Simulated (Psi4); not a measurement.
**BLYP/cc-pVDZ run of C3HF3 (3,3,3-trifluoroprop-1-yne)**

Aim: the vertical ionisation energy of C3HF3 (3,3,3-trifluoroprop-1-yne) at BLYP/cc-pVDZ, from 2 runs. 

Program for the calculation: Psi4 1.11.

4 further runs of the same task are left out: 4 that didn't finish. Runs told in other sessions of the task aren't counted.

### 1 The molecule

C3HF3: 7 atoms, total charge 0, spin state singlet. SMILES: `C#CC(F)(F)F`. Geometry: relaxed at PBE0-D4/def2-TZVP.

Bond lengths: C1–C2 1.195 Å, C2–C3 1.461 Å, C3–F4 1.335 Å, C3–F5 1.335 Å, C3–F6 1.335 Å, C1–H7 1.066 Å. Angles: C1–C2–C3 180.0°, C2–C3–F4 111.2°, C2–C3–F5 111.2°, C2–C3–F6 111.2°, F4–C3–F5 107.7°, F4–C3–F6 107.7°, F5–C3–F6 107.7°, C2–C1–H7 180.0°.

### 2 Energy and forces at BLYP/cc-pVDZ

run.py reads:

```python
import psi4

psi4.set_memory(2200000000)
psi4.set_num_threads(1)
psi4.set_output_file('output.dat', False)

m = psi4.geometry("""
0 1
C      2.34348716    -2.31361059     0.10746872
C      0.73672863    -0.72728000     0.03369382
C     -1.22732043     1.21167349    -0.05629494
F     -3.45785866     0.22174046    -0.69609952
F     -0.66833944     2.99863631    -1.74712739
F     -1.50229447     2.33628731     2.18518480
H      3.77561611    -3.72744699     0.17317450
units au
symmetry c1
no_reorient
no_com
""")

psi4.set_options({
    'reference': 'rks',
    'puream': True,
    'e_convergence': 1e-09,
    'd_convergence': 1e-08,
    'scf_type': 'pk',
    'dft_radial_points': 99,
    'dft_spherical_points': 590,
})

e, wfn = psi4.gradient('blyp/cc-pVDZ', return_wfn=True)
psi4.oeprop(wfn, 'MAYER_INDICES', 'QUADRUPOLE', 'DIPOLE')
print('gradient / Eh bohr^-1')
print(e.np.round(6))
print(f'energy = {wfn.energy():.10f} Eh')
```

On the command line:

```bash
python run.py
```

output.dat:

```text
[...]
  Running in c1 symmetry.
[...]
  Nuclear repulsion =  231.021486260133770
[...]
  Multiplicity = 1
[...]
  Nalpha       = 23
  Nbeta        = 23
[...]
    Number of basis functions: 89
[...]
   @RKS iter   1:  -414.07408573421054   -7.51871e-02   7.70527e-03 ADIIS/DIIS
[...]
   @RKS iter  11:  -414.32219241968704   -1.02318e-12   3.37339e-09 DIIS
[...]
    Orbital Energies [Eh]
    ---------------------
    Doubly Occupied:
       1A    -24.334799     2A    -24.334754     3A    -24.334754
       4A    -10.178960     5A     -9.959221     6A     -9.952628
       7A     -1.209462     8A     -1.119194     9A     -1.119193
      10A     -0.723698    11A     -0.647313    12A     -0.560636
      13A     -0.527943    14A     -0.527943    15A     -0.487687
      16A     -0.397065    17A     -0.397064    18A     -0.362990
      19A     -0.362990    20A     -0.353951    21A     -0.336659
      22A     -0.274556    23A     -0.274556
[...]
  @RKS Final Energy:  -414.32219241968704
   => Energetics <=
    Nuclear Repulsion Energy =            231.0214862601337700
    One-Electron Energy =               -1030.6742134093210552
    Two-Electron Energy =                 433.3005213548446477
    DFT Exchange-Correlation Energy =     -47.9699866253444185
    Empirical Dispersion Energy =           0.0000000000000000
    VV10 Nonlocal Energy =                  0.0000000000000000
    Total Energy =                       -414.3221924196870418
[...]
  -Total Gradient:
     Atom            X                  Y                   Z
    ------   -----------------  -----------------  -----------------
       1       -0.028092767146     0.027733803678    -0.001288659201
       2        0.026998979621    -0.026654822941     0.001239863722
       3       -0.013011965837     0.012847495561    -0.000594962785
       4        0.026112925578     0.012618487685     0.007674739742
       5       -0.007434064629    -0.020779859028     0.020298777224
       6        0.002584136844    -0.012807933093    -0.026998365950
       7       -0.007156480020     0.007065878613    -0.000328408501
[...]
 Multipole Moments:
 ------------------------------------------------------------------------------------
     Multipole            Electronic (a.u.)      Nuclear  (a.u.)        Total (a.u.)
 ------------------------------------------------------------------------------------
 L = 1.  Multiply by 2.5417464519 to convert [e a0] to [Debye]
 Dipole X            :         36.3020359          -35.7634449            0.5385910
 Dipole Y            :        -35.8389392           35.3072271           -0.5317121
 Dipole Z            :          1.6647003           -1.6399989            0.0247014
 Magnitude           :                                                    0.7572372
 L = 2.  Multiply by 1.3450342976 to convert [e a0^2] to [Debye ang]
 Quadrupole XX       :       -213.3979727          191.4445516          -21.9534211
 Quadrupole XY       :        113.2471630         -115.2682372           -2.0210743
[...]
```

The script printed:

```text
gradient / Eh bohr^-1
[[-0.028093  0.027734 -0.001289]
 [ 0.026999 -0.026655  0.00124 ]
 [-0.013012  0.012847 -0.000595]
 [ 0.026113  0.012618  0.007675]
 [-0.007434 -0.02078   0.020299]
 [ 0.002584 -0.012808 -0.026998]
 [-0.007156  0.007066 -0.000328]]
energy = -414.3221924197 Eh
```

Run time: 21 s. Hardware: 1 thread of Intel Xeon Platinum 8488C (Sapphire Rapids), shared host; peak memory 1.2 GiB.

### 3 The doublet cation at the same level

c3hf3.json reads:

```json
{
 "schema_name": "qcschema_input",
 "schema_version": 1,
 "molecule": {
  "schema_name": "qcschema_molecule",
  "schema_version": 2,
  "symbols": ["C", "C", "C", "F", "F", "F", "H"],
  "geometry": [2.34348716, -2.31361059, 0.10746872, 0.73672863, -0.72728, 0.03369382, -1.22732043, 1.21167349, -0.05629494, -3.45785866, 0.22174046, -0.69609952, -0.66833944, 2.99863631, -1.74712739, -1.50229447, 2.33628731, 2.1851848, 3.77561611, -3.72744699, 0.1731745],
  "molecular_charge": 1,
  "molecular_multiplicity": 2,
  "fix_symmetry": "c1",
  "fix_com": true,
  "fix_orientation": true
 },
 "driver": "gradient",
 "model": {
  "method": "blyp",
  "basis": "cc-pVDZ"
 },
 "keywords": {
  "reference": "uks",
  "puream": true,
  "e_convergence": 1e-09,
  "d_convergence": 1e-08,
  "scf_type": "pk",
  "dft_radial_points": 99,
  "dft_spherical_points": 590,
  "maxiter": 100
 }
}
```

On the command line:

```bash
psi4 --qcschema c3hf3.json -n 1 --memory 2200MB
```

stdout, shortened:

```text
[...]
  Running in c1 symmetry.
[...]
  Nuclear repulsion =  231.021486260133770
[...]
  Multiplicity = 2
[...]
  Nalpha       = 23
  Nbeta        = 22
[...]
    Number of basis functions: 89
[...]
   @UKS iter   1:  -413.57667592462002    4.22223e-01   7.12486e-03 DIIS/ADIIS
[...]
   @UKS iter  40:  -413.90410637393404    1.87583e-12   9.34138e-09 DIIS
[...]
   @S^2 Observed:                7.512909584E-01
[...]
  @UKS Final Energy:  -413.90410637393404
   => Energetics <=
    Nuclear Repulsion Energy =            231.0214862601337700
    One-Electron Energy =               -1018.6427309680393591
    Two-Electron Energy =                 421.3026134727859358
    DFT Exchange-Correlation Energy =     -47.5854751388143811
    Empirical Dispersion Energy =           0.0000000000000000
    VV10 Nonlocal Energy =                  0.0000000000000000
    Total Energy =                       -413.9041063739340416
  UHF NO Occupations:
  HONO-2 :   21  A 1.9998513
  HONO-1 :   22  A 1.9997439
[...]
 Multipole Moments:
 ------------------------------------------------------------------------------------
     Multipole            Electronic (a.u.)      Nuclear  (a.u.)        Total (a.u.)
 ------------------------------------------------------------------------------------
 L = 1.  Multiply by 2.5417464519 to convert [e a0] to [Debye]
 Dipole X            :         36.9650455          -35.7634449            1.2016006
 Dipole Y            :        -36.4726850           35.3072271           -1.1654578
 Dipole Z            :          1.7507136           -1.6399989            0.1107147
 Magnitude           :                                                    1.6776155
[...]
  -Total Gradient:
     Atom            X                  Y                   Z
    ------   -----------------  -----------------  -----------------
       1       -0.074861810935     0.073967407662    -0.003285743934
       2        0.077168966754    -0.077177356221     0.000872685731
       3        0.023008916828    -0.018987366718     0.011037757376
       4        0.009864908536     0.016252764396     0.003471836241
       5       -0.013303061871    -0.006830517184     0.012176119140
       6       -0.007316893990    -0.001499831745    -0.023398979356
       7       -0.014560490073     0.014298252902    -0.000870048434
[...]
```

The result, in JSON:

```text
{
 "driver": "gradient",
 "model": {
  "method": "blyp",
  "basis": "cc-pVDZ"
 },
 "success": true,
 "return_result": [-0.07486181093459465, 0.07396740766247417, -0.0032857439340687805, 0.07716896675398228, -0.07717735622077845, 0.0008726857310566681, 0.02300891682822656, -0.018987366718450555, 0.011037757375853819, 0.009864908535825612, 0.01625276439649795, 0.003471836240651699, -0.01330306187080997, -0.006830517183612939, 0.012176119139606145, -0.007316893989872973, -0.00149983174480664, -0.02339897935629842, -0.014560490072916377, 0.014298252902481795, -0.0008700484341494265],
 "properties": {
  "calcinfo_nbasis": 89,
  "calcinfo_nmo": 89,
  "calcinfo_nalpha": 23,
  "calcinfo_nbeta": 22,
  "calcinfo_natom": 7,
  "nuclear_repulsion_energy": 231.02148626013377,
  "return_energy": -413.90410637393404,
  "return_gradient": [-0.07486181093459465, 0.07396740766247417, -0.0032857439340687805, 0.07716896675398228, -0.07717735622077845, 0.0008726857310566681, 0.02300891682822656, -0.018987366718450555, 0.011037757375853819, 0.009864908535825612, 0.01625276439649795, 0.003471836240651699, -0.01330306187080997, -0.006830517183612939, 0.012176119139606145, -0.007316893989872973, -0.00149983174480664, -0.02339897935629842, -0.014560490072916377, 0.014298252902481795, -0.0008700484341494265],
  "scf_one_electron_energy": -1018.6427309680394,
  "scf_two_electron_energy": 421.30261347278594,
  "scf_xc_energy": -47.58547513881438,
  "scf_dipole_moment": [1.2016006168508397, -1.165457826414773, 0.11071469609363804],
  "scf_total_energy": -413.90410637393404,
  "scf_total_gradient": [-0.07486181093459465, 0.07396740766247417, -0.0032857439340687805, 0.07716896675398228, -0.07717735622077845, 0.0008726857310566681, 0.02300891682822656, -0.018987366718450555, 0.011037757375853819, 0.009864908535825612, 0.01625276439649795, 0.003471836240651699, -0.01330306187080997, -0.006830517183612939, 0.012176119139606145, -0.007316893989872973, -0.00149983174480664, -0.02339897935629842, -0.014560490072916377, 0.014298252902481795, -0.0008700484341494265],
  "scf_iterations": 40
 }
}
```

Run time: 57 s. Hardware: 1 thread of Intel Xeon Platinum 8488C (Sapphire Rapids), shared host; peak memory 1.2 GiB.

### 4 Outcome

Level: BLYP/cc-pVDZ.

| quantity | value |
| --- | --- |
| singlet C3HF3: total energy | -414.32219 Eh |
| singlet C3HF3: dipole moment | 1.92 D |
| singlet C3HF3: HOMO energy | -7.47 eV |
| singlet C3HF3: LUMO energy | -0.73 eV |
| singlet C3HF3: HOMO–LUMO gap | 6.74 eV |
| singlet C3HF3: largest force on an atom | 2.031 eV/Å |
| doublet cation: total energy | -413.90411 Eh |
| doublet cation: HOMO energy (highest over α and β) | -15.33 eV |
| doublet cation: LUMO energy (lowest over α and β) | -15.12 eV |
| doublet cation: ⟨S²⟩ | 0.751 |
| doublet cation: largest force on an atom | 5.612 eV/Å |
| vertical ionisation energy (to the doublet cation) | 11.377 eV |

What this shows: The vertical ionisation energy comes to 11.38 eV (262 kcal/mol). The largest force (singlet C3HF3) is 2.03 eV/Å: the shape isn't a stationary point for this species at this level. The negative HOMO energy of the first species, 7.47 eV, lies 3.91 eV below that difference. With no_com the log's rotational constants are taken about the origin, not the centre of mass, so they aren't the molecule's.
